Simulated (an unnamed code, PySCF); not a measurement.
Stretching the B1–F2 bond in BF (multiplicity 1 held). Energies count from the point at 1.265 Å.


Restricted levels (R-, RO-) in cc, def2 and unpolarised 6-31G sets keep to the state of the molecule at rest. Unrestricted levels (U-) break spin symmetry where that is lower. Active spaces are followed from rest. Left out are points that failed, MP2 points that dive below the minimum, coupled-cluster points behind a jump of the amplitudes or a sharp parting from full CI or MRCI, small-basis points behind a change of solution, and semi-empirical points at long bonds. Levels need not reach the same state.

Cores are frozen in the correlated methods. Rows in 6-31G* carry no dispersion term and start afresh at each structure (6-31G* with six Cartesian d functions).

Programs: unnamed code (Gaussian basis) for Hartree–Fock, density functionals and correlated methods; PySCF for 6-31G* rows. Values without a source in brackets are computed.

Energies in eV.

| R (Å) | R-B3LYP/6-31G* | U-MP2/cc-pVTZ | R-CCSDT/cc-pVTZ | FIC-MRCISD on CASSCF(10,8)/cc-pVTZ | FIC-MRCISD+Q on CASSCF(10,8)/cc-pVTZ |
|---|---|---|---|---|---|
| 1.012 | 3.32 | 3.19 | 3.24 | 3.19 | 3.23 |
| 1.138 | 0.63 | 0.59 | 0.61 | 0.59 | 0.61 |
| 1.265 | 0.00 | 0.00 | 0.00 | 0.00 | 0.00 |
| 1.391 | 0.27 | 0.30 | 0.28 | 0.30 | 0.28 |
| 1.518 | 0.91 | 1.00 | 0.91 | 0.95 | 0.91 |
| 1.708 | 2.05 | 2.19 | 2.04 | 2.09 | 2.03 |
| 1.897 | 3.16 | 3.31 | 3.13 | 3.20 | 3.12 |
| 2.214 | 4.73 | 5.54 | 4.67 | 4.78 | 4.67 |
| 2.530 | 5.95 | 7.34 | 5.86 | 5.99 | 5.86 |
| 2.909 | 7.01 | 7.84 | 6.87 | 6.91 | 6.76 |
| 3.415 | 7.93 | 8.02 | 7.54 | 7.51 | 7.38 |
| 4.048 | left out | 8.07 | 7.75 | 7.67 | 7.55 |
| 5.060 | left out | 8.08 | left out | 7.71 | 7.58 |

Doubts at one or more of the structures used: a restricted determinant that unrestricted orbitals would lower (R-B3LYP/6-31G*, R-CCSDT/cc-pVTZ); a spin-contaminated determinant (U-MP2/cc-pVTZ); T1 above 0.05 (R-CCSDT/cc-pVTZ); other coupled-cluster roots lie near (R-CCSDT/cc-pVTZ).

The unnamed code is a program for electronic structure.
